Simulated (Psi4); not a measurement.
C$_{3}$H$_{9}$N, charge -1, doublet, at the geometry of the source list (a state made from the parent by changing its charge; the spin is typed, not shown lowest) (a gas-phase anion, which may not be bound at this level). Base run: PBE/6-31G run with Psi4 1.11.

Psi4 was given this input:
```
memory 2 GB

molecule {
-1 2
C    -0.35760000    1.30020000    0.29480000
N    -0.13680000   -0.12320000    0.43870000
C     1.26680000   -0.45270000    0.30920000
C    -0.94200000   -0.87700000   -0.49870000
H    -0.06670000    1.67800000   -0.69890000
H     0.22140000    1.82880000    1.05040000
H    -1.41340000    1.51470000    0.45250000
H     1.67370000   -0.20010000   -0.68350000
H     1.39910000   -1.52030000    0.47740000
H     1.83160000    0.09110000    1.06470000
H    -0.69290000   -0.65480000   -1.54910000
H    -0.79050000   -1.94100000   -0.32350000
H    -1.99270000   -0.64360000   -0.33410000
}

set {
  basis 6-31g
  reference uks
}

energy('pbe')
print_variables()
```

The base run was repeated with changes; each row names its change, and settings that it needs were set with it.

| change | ΔE vs base (mEh) | point group used | SCF cycles |
|---|---|---|---|
| base | 0.000 | c1 | 10 |
| molecule keys = symmetry c1, no_reorient, no_com | 0.000 | c1 | 10 |
| molecule keys = symmetry c1 | 0.000 | c1 | 10 |
| jitter_ang = 0.002 | -0.108 | c1 | 10 |
| molecule keys = no_reorient | 0.000 | c1 | 10 |

Open shells are given as the SCF converged; they aren't shown to be the lowest states, and a large step between rows can be another state.

A gas-phase anion may not be bound at this level; its values then depend on the basis.
